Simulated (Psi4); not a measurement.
# UTPSSh/def2-SVPD run of C3HO (SMILES [C]#CC=O)

Aim: the vertical doublet–quartet gap of C3HO at UTPSSh/def2-SVPD, from 2 runs. 

The results are computed with Psi4 1.11.

1 further run of the same task is left out (it didn't finish).

### Step 1. The molecule

C3HO: 5 atoms, total charge 0, spin state doublet. SMILES: `[C]#CC=O`. The shape is that of a GFN2-xTB optimisation.

Bond lengths: C1–C2 1.204 Å, C2–C3 1.433 Å, C3–O4 1.192 Å, C3–H5 1.109 Å. Angles: C1–C2–C3 173.2°, C2–C3–O4 126.8°, C2–C3–H5 109.9°, O4–C3–H5 123.3°.

### Step 2. Energy and gradient at UTPSSh/def2-SVPD

Contents of calc.inp:

```
memory 1.6 GB

molecule {
  0 2
  C      0.611360    -1.277770     1.466310
  C      0.305480    -0.490630     0.608040
  C     -0.201080     0.357310    -0.429660
  O     -1.240360     0.243230    -1.001700
  H      0.524600     1.167860    -0.642990
  symmetry c1
  no_reorient
  no_com
}

set basis def2-SVPD
set reference uks
set puream true
set e_convergence 1e-09
set d_convergence 1e-08
set scf_type pk
set dft_radial_points 99
set dft_spherical_points 590
set maxiter 200

energy_value, wavefunction = gradient("tpssh", return_wfn=True)
oeprop(wavefunction, "MULLIKEN_CHARGES", "MAYER_INDICES", "DIPOLE")
print_variables()
```

Launch:

```bash
psi4 -n 1 calc.inp calc.out
```

calc.out:

```text
[...]
  Running in c1 symmetry.
[...]
  Nuclear repulsion =   83.323084733669958
[...]
  Multiplicity = 2
[...]
  Nalpha       = 14
  Nbeta        = 13
[...]
    Number of basis functions: 91
[...]
   @UKS iter   1:  -189.60293454576021   -2.96330e-01   6.95930e-03 ADIIS/DIIS
[...]
   @UKS iter  19:  -189.80313327491342   -1.61151e-11   7.94901e-09 DIIS
[...]
   @S^2 Observed:                7.822224876E-01
[...]
    Orbital Energies [Eh]
    ---------------------
    Alpha Occupied:
       1A    -19.108410     2A    -10.262224     3A    -10.215310
       4A    -10.167604     5A     -1.061590     6A     -0.785774
       7A     -0.676734     8A     -0.529818     9A     -0.465546
      10A     -0.429247    11A     -0.404740    12A     -0.324087
      13A     -0.319906    14A     -0.288277
    Alpha Virtual:
      15A     -0.114765    16A     -0.016862    17A      0.021489
      18A      0.060362    19A      0.065757    20A      0.088453
      21A      0.102641    22A      0.110116    23A      0.136103
      24A      0.151141    25A      0.182936    26A      0.185505
[...]
  @UKS Final Energy:  -189.80313327491342
   => Energetics <=
    Nuclear Repulsion Energy =             83.3230847336699583
    One-Electron Energy =                -421.1099923489817911
    Two-Electron Energy =                 170.6556072501526842
    DFT Exchange-Correlation Energy =     -22.6718329097542579
    Empirical Dispersion Energy =           0.0000000000000000
    VV10 Nonlocal Energy =                  0.0000000000000000
    Total Energy =                       -189.8031332749134208
[...]
  -Total Gradient:
     Atom            X                  Y                   Z
    ------   -----------------  -----------------  -----------------
       1       -0.014568072741     0.028986683847    -0.033723920842
       2        0.015244658807    -0.013080913515     0.020831551586
       3       -0.027513273360    -0.012749914944    -0.007082641277
       4        0.026531356642     0.003690526951     0.013993184175
       5        0.000306486088    -0.006847615866     0.005983602810
[...]
 Multipole Moments:
 ------------------------------------------------------------------------------------
     Multipole            Electronic (a.u.)      Nuclear  (a.u.)        Total (a.u.)
 ------------------------------------------------------------------------------------
 L = 1.  Multiply by 2.5417464519 to convert [e a0] to [Debye]
 Dipole X            :         10.3549286           -9.6446330            0.7102956
 Dipole Y            :         10.3385156          -10.1154016            0.2231140
 Dipole Z            :         -2.0201867            2.2894977            0.2693110
 Magnitude           :                                                    0.7917248
[...]
  Mulliken Charges: (a.u.)
   Center  Symbol    Alpha    Beta     Spin     Total
       1     C     3.71667  2.71719  0.99948 -0.43386
       2     C     2.75794  2.82025 -0.06231  0.42181
       3     C     2.81220  2.79161  0.02059  0.39619
       4     O     4.20971  4.19255  0.01716 -0.40226
       5     H     0.50348  0.47840  0.02508  0.01812
   Total alpha = 14.00000, Total beta = 13.00000, Total charge = -0.00000
  Mayer Bond Indices:
  Total Bond Index:
[...]
```

Run time: 88 s. Hardware: 1 thread of Intel Xeon Platinum 8488C (Sapphire Rapids), shared host; peak memory 0.93 GiB.

### Step 3. The quartet

Contents of input.dat:

```
memory 1600 mb

molecule {
  0 4
  C      0.611360    -1.277770     1.466310
  C      0.305480    -0.490630     0.608040
  C     -0.201080     0.357310    -0.429660
  O     -1.240360     0.243230    -1.001700
  H      0.524600     1.167860    -0.642990
  symmetry c1
}

set basis def2-SVPD
set reference uks
set puream true
set e_convergence 1e-09
set d_convergence 1e-08
set scf_type pk
set dft_radial_points 99
set dft_spherical_points 590
set maxiter 200

e_tot, wfn = gradient("tpssh", return_wfn=True)
oeprop(wfn, "MAYER_INDICES", "DIPOLE", "QUADRUPOLE", title="TPSSH")
```

Launch:

```bash
psi4 input.dat output.dat -n 1
```

output.dat:

```text
[...]
  Running in c1 symmetry.
[...]
  Nuclear repulsion =   83.323084733669958
[...]
  Multiplicity = 4
[...]
  Nalpha       = 15
  Nbeta        = 12
[...]
    Number of basis functions: 91
[...]
   @UKS iter   1:  -189.49255343205346   -1.85949e-01   6.37641e-03 DIIS/ADIIS
[...]
   @UKS iter  18:  -189.68637023520367   -4.68958e-12   9.47648e-09 DIIS
[...]
   @S^2 Observed:                3.796356267E+00
[...]
    Orbital Energies [Eh]
    ---------------------
    Alpha Occupied:
       1A    -19.187857     2A    -10.224409     3A    -10.187501
       4A    -10.161551     5A     -1.129943     6A     -0.769923
       7A     -0.675997     8A     -0.567049     9A     -0.519892
      10A     -0.476718    11A     -0.401942    12A     -0.366848
      13A     -0.324037    14A     -0.305652    15A     -0.170600
    Alpha Virtual:
      16A     -0.010622    17A      0.022611    18A      0.058341
      19A      0.063417    20A      0.076497    21A      0.096281
      22A      0.111683    23A      0.127112    24A      0.148729
      25A      0.180214    26A      0.181039    27A      0.228652
[...]
  @UKS Final Energy:  -189.68637023520367
   => Energetics <=
    Nuclear Repulsion Energy =             83.3230847336699583
    One-Electron Energy =                -420.8509466216846704
    Two-Electron Energy =                 170.5309998174666930
    DFT Exchange-Correlation Energy =     -22.6895081646556243
    Empirical Dispersion Energy =           0.0000000000000000
    VV10 Nonlocal Energy =                  0.0000000000000000
    Total Energy =                       -189.6863702352036682
[...]
  -Total Gradient:
     Atom            X                  Y                   Z
    ------   -----------------  -----------------  -----------------
       1       -0.018432862158     0.042127230074    -0.047245106518
       2        0.035815983785    -0.053876622140     0.068280127302
       3       -0.156468844637     0.008303536244    -0.107513879357
       4        0.131800419536     0.010646265233     0.075750252896
       5        0.007286852138    -0.007200143228     0.010729384940
[...]
 Multipole Moments:
 ------------------------------------------------------------------------------------
     Multipole            Electronic (a.u.)      Nuclear  (a.u.)        Total (a.u.)
 ------------------------------------------------------------------------------------
 L = 1.  Multiply by 2.5417464519 to convert [e a0] to [Debye]
 Dipole X            :         -0.4183487            0.6764440            0.2580953
 Dipole Y            :         -0.8736254            1.3069473            0.4333219
 Dipole Z            :          0.4644759           -0.6621062           -0.1976304
 Magnitude           :                                                    0.5417000
 L = 2.  Multiply by 1.3450342976 to convert [e a0^2] to [Debye ang]
 Quadrupole XX       :        -69.5640855           52.3811953          -17.1828902
 Quadrupole XY       :         32.3371949          -31.5002243            0.8369706
[...]
```

It took 78 s on 1 thread of Intel Xeon Platinum 8488C (Sapphire Rapids), shared host; peak memory 0.92 GiB.

### Step 4. Results

Level: UTPSSh/def2-SVPD.

| quantity | value |
| --- | --- |
| doublet: total energy | -189.80313 Eh |
| doublet: dipole moment | 2.01 D |
| doublet: HOMO energy (highest over α and β) | -7.76 eV |
| doublet: LUMO energy (lowest over α and β) | -6.01 eV |
| doublet: ⟨S²⟩ | 0.782 |
| doublet: largest force on an atom | 2.406 eV/Å |
| quartet: total energy | -189.68637 Eh |
| quartet: dipole moment | 1.38 D |
| quartet: HOMO energy (highest over α and β) | -4.64 eV |
| quartet: ⟨S²⟩ | 3.796 |
| quartet: largest force on an atom | 9.772 eV/Å |
| vertical energy of the quartet above the doublet | 3.177 eV |

**Reading.** At this shape the quartet lies 3.18 eV (307 kJ/mol) above the doublet. The largest force (doublet) is 2.41 eV/Å: the shape isn't a stationary point for this species at this level.
